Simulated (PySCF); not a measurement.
Electrostatic solvation of a mixed set.

All values: wB97X-D/pcSseg-2 (PySCF, non-relativistic), each on one gas-phase PBE0-D3(BJ)/def2-TZVP geometry that isn't relaxed in the solvent. The solvent is an IEF-PCM continuum (Bondi radii, 1.10 Å for H, scaled by 1.2). Specific hydrogen bonds and non-electrostatic terms are outside this model.

Task: Order them by E(solvent) − E(gas) in chloroform (ε = 4.711), most negative first (kJ/mol).
A. `[CH3:1][O:2][P:3](=[O:4])([O:5][CH3:6])[O:7][CH3:8]` with C1–O2–P3–O4 -43°, O2–P3–O5–C6 83°, O2–P3–O7–C8 -169°
B. `[NH2:1][CH:2]1[CH2:3][CH2:4][CH2:5][CH2:6]1` with H–N1–C2–C3 62° and 179°, N1–C2–C3–C4 -113°, C2–C3–C4–C5 -34°, C3–C4–C5–C6 43°, C4–C5–C6–C2 -35°
C. `[CH3:1][N:2]1[CH2:3][CH2:4][CH2:5][CH2:6]1` with C1–N2–C3–C4 -166°, N2–C3–C4–C5 18°, C3–C4–C5–C6 9°, C4–C5–C6–N2 -32°
D. `C` (CH4)
E. formyl chloride, `O=CCl`
F. `[CH2:1]1[CH2:2][CH2:3][NH:4][CH2:5][CH2:6]1` with C6–C1–C2–C3 -53°, C1–C2–C3–N4 54°, C2–C3–N4–C5 -53°, C3–N4–C5–C6 53°

Result: A (-25.8), B (-12.6), E (-11.2), F (-10.1), C (-6.3), D (-1.3).

| SMILES | charge | ΔE (kJ/mol) | polarisation term (kJ/mol) | HOMO shift (eV) | dipole gas (D) | dipole solvent (D) | atoms |
| --- | --- | --- | --- | --- | --- | --- | --- |
| COP(=O)(OC)OC | 0 | -25.8 | -28.2 | -0.27 | 1.04 | 1.28 | 17 |
| NC1CCCC1 | 0 | -12.6 | -14.0 | -0.05 | 1.34 | 1.68 | 17 |
| O=CCl | 0 | -11.2 | -12.7 | +0.09 | 1.95 | 2.32 | 4 |
| C1CCNCC1 | 0 | -10.1 | -11.2 | -0.04 | 1.23 | 1.55 | 17 |
| CN1CCCC1 | 0 | -6.3 | -6.9 | -0.03 | 0.53 | 0.75 | 17 |
| C | 0 | -1.3 | -1.3 | +0.08 | 0.00 | 0.00 | 5 |

Over the 6 neutral species the correlation coefficient of ΔE with the squared gas-phase dipole is -0.27. The polarisation term is half the interaction of the solute with the induced surface charges.

wB97X-D is run here without its empirical dispersion term; that term would change no orbital, density or response property at a fixed geometry.

Time and hardware: 12 timed runs behind this (wB97X-D/pcSseg-2 NMR shielding; inputs of 4 to 17 atoms) took 1.5 s to 3 min of wall time each (median 67 s), on 1 to 2 threads of various AMD EPYC, Arm Neoverse and Intel Xeon processors. The hosts were shared with other jobs, which can slow a run.
